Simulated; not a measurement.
TlSe (I4/mcm, No. 140) was calculated with PBE (plane waves, PAW).

Numerical settings: plane-wave cutoff 500 eV, scalar-relativistic PAW data made under PBE.

Computed at the level's own relaxed cell.

Problem. Give the computed volume per atom, lattice constant a and lattice parameter c.

Solution. 
* **volume per atom**: 31.70 Å³/atom
* **lattice constant a**: 9.442 Å
* **lattice parameter c**: 5.689 Å

Note: the volume lies 13 % above that of the published cell.

Spin–orbit coupling is not included; it can shift volumes and moduli of such heavy elements.

The computed numbers hold no vibrational or temperature effects.

The program is a quantum-chemistry and plane-wave code.
